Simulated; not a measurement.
**Sn2 substitution**

Start structure (C2H6FO (charge -1), singlet), relaxed at PBE0-D4/def2-TZVPD:

F1  (0.417, 2.894, -0.323)
C2  (0.142, 1.514, -0.529)
O3  (-0.331, -1.089, -0.733)
C4  (-0.161, -1.581, 0.494)
H5  (-0.682, 1.219, 0.114)
H6  (1.028, 0.937, -0.282)
H7  (-0.123, 1.370, -1.573)
H8  (-1.068, -2.078, 0.951)
H9  (0.133, -0.818, 1.285)
H10  (0.644, -2.369, 0.595)
(Å)

The step: [CH₃F ([CH3][F]) + CH₃O ([CH3][O])]⁻ → [C₂H₆O ([CH3][O][CH3]) + F]⁻; bonds formed: C2–O3; bonds broken: F1–C2. Basis: def2-TZVPPD and def2-QZVPPD; cores frozen in the correlated methods. Extrapolation: Hartree–Fock as exp(−7.88 √X), correlation as X^−2.97. Energies below are by CCSD(T) at an estimated basis limit (MP2 extrapolated from triple and quadruple zeta, plus CCSD(T) − MP2 in triple zeta).

Q: What are the electronic barrier and the energy of the step, from the start structure to the end structure? (An estimate is asked for; the value comes from the calculation.)

A: The calculation gives: Barrier 9.93 kcal/mol; step energy -20.20 kcal/mol (downhill); reverse barrier, their difference, 30.12 kcal/mol. Barrier and step energy count from the start structure, the reverse barrier from the end structure.

The saddle point: One imaginary mode of 550i cm⁻¹.
```tsv
pair	start (Å)	saddle (Å)	end (Å)
C2–O3	2.65	1.94	1.41
F1–C2	1.42	1.75	2.97
```

Zero-point energy (harmonic, PBE0-D4): ZPE is 47.63 kcal/mol at the start and 48.31 kcal/mol at the saddle, so the barrier goes from 9.93 to 10.60 kcal/mol.

The T1 diagnostic stays at or below 0.019.

Labels in which every atom is bracketed show which atoms are joined, not bond orders.

For scale, one of the runs: CCSD(T)/def2-TZVPPD, 256 basis functions, launched by `dft run in.yaml --threads 4 --pin off --events-out ev --progress --plain --max-ram 9574MiB`. The run took 2.1 min on 4 CPU threads of a Oxide Virtual Turin-like (shared host), with 6.2 GiB of host memory at its peak.
